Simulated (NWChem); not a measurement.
A series in which one site is exchanged, each optimised at B3LYP/6-31G* with NWChem, gas phase unless a solvent is named. Pople sets run with spherical d functions. This build's default masses of Se (78.918 u) and Br (79.917 u) are each other's, which moves their modes by up to 0.6 %.

A: FC(F)F (CHF₃; site = F)
B: FC(F)Br (CHBrF2; site = Br)
C: FCF (CH$_{2}$F$_{2}$; site = H)
D: FC(F)Cl (CHClF₂; site = Cl)

Rank them by lowest singlet excitation, B3LYP/def2-SVPD, TDA (eV), lowest first.

B (6.07), D (7.62), C (9.15), A (10.76)
